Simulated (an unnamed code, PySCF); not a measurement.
Dimer: HCl (SMILES Cl) (first 2 atoms) with HCl (SMILES Cl); geometry from B3LYP-D3(BJ)/def2-TZVP, rigid monomers moved along the line of their centres of mass till Cl1···H4 is 4.48 Å.
(charge 0, multiplicity 1):
| atom | x (Å) | y (Å) | z (Å) |
|---|---|---|---|
| Cl | 0.1615 | 0.4701 | 0.0703 |
| H | -0.6097 | -0.4458 | -0.3928 |
| Cl | -1.1325 | -1.7427 | 5.2055 |
| H | -0.7130 | -1.0972 | 4.1726 |

Interaction energies are E(AB) − E(A) − E(B) at the monomers' geometry in the complex; basis-set methods are counterpoise corrected.

Frozen-core correlation. CBS(a, b) extrapolates the correlation energy as X⁻³ and adds the Hartree–Fock energy of set b.

Programs: unnamed code; PySCF for the dispersion terms. Each number belongs to the level named beside it.

PBE/def2-TZVPPD gives -0.29 kcal/mol for the interaction energy.

Where do these levels fall relative to PBE: PBE-D3(BJ)/def2-TZVPPD, r2SCAN/def2-TZVPPD, B3LYP/def2-TZVPPD, wB97M-V/def2-TZVPPD, MP2/CBS(aug-cc-pV(T+d)Z, aug-cc-pV(Q+d)Z), MP2/CBS(aug-cc-pV(T+d)Z, aug-cc-pV(Q+d)Z) + ΔCCSD(T)/aug-cc-pV(T+d)Z.

PBE-D3(BJ)/def2-TZVPPD -0.08; r2SCAN/def2-TZVPPD 0.01; B3LYP/def2-TZVPPD 0.08; wB97M-V/def2-TZVPPD -0.04; MP2/CBS(aug-cc-pV(T+d)Z, aug-cc-pV(Q+d)Z) -0.07; MP2/CBS(aug-cc-pV(T+d)Z, aug-cc-pV(Q+d)Z) + ΔCCSD(T)/aug-cc-pV(T+d)Z -0.04 kcal/mol. 2 of 6 lie above PBE; the widest gap is to PBE-D3(BJ)/def2-TZVPPD.
